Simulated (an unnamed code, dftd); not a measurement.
Species: C2H4N, charge 0, doublet. C2H4N (SMILES [CH]1CN1, doublet).
B3LYP-D3(BJ)/def2-TZVP minimum from the unnamed code:
```xyz
7

C     -0.0457    -0.3973     0.7584
N     -0.0607     0.8215     0.0893
C     -0.0971    -0.4379    -0.7019
H      0.8098     1.3463     0.0624
H     -1.0327    -0.6156    -1.2183
H      0.7108    -0.7482     1.4482
H      0.7934    -0.7221    -1.2562
```
Charge 0, spin multiplicity 2.

Wanted: atomisation energy (electronic, to ground-state atoms), in kcal/mol. Open shells are spin-unrestricted; no spin-orbit coupling. CBS(X,Y): correlation extrapolated as X^-3, Hartree-Fock from the larger set. A bracket is a step between two methods taken in the basis named. Functionals run without relativity, which enters their misses. Double hybrids freeze cores in their MP2 part. '+ core + X2C': CCSD(T) terms for core correlation (cc-pwCVTZ) and scalar relativity (cc-pVTZ-DK). For partners of very few electrons the exact lower level stands in for a higher one.

Compared with CCSD(T)/CBS(cc-pVTZ,cc-pVQZ) + [CCSDT(Q) - CCSD(T)]/cc-pVDZ + core + X2C (unnamed code).

Q: Rank these levels by how close they come to it, closest first: B2PLYP/def2-TZVPD (unnamed code); r2SCAN/def2-TZVPD (unnamed code); PBE0/def2-TZVPD (unnamed code); r2SCAN-D3(BJ)/def2-TZVPD (unnamed code + dftd3); PBE-D3(BJ)/def2-TZVPD (unnamed code + dftd3).

A: r2SCAN/def2-TZVPD (612.5 kcal/mol, difference 4.2), r2SCAN-D3(BJ)/def2-TZVPD (613.0 kcal/mol, difference 4.7), B2PLYP/def2-TZVPD (602.4 kcal/mol, difference -5.9), PBE0/def2-TZVPD (617.2 kcal/mol, difference 8.9), PBE-D3(BJ)/def2-TZVPD (635.2 kcal/mol, difference 26.9)
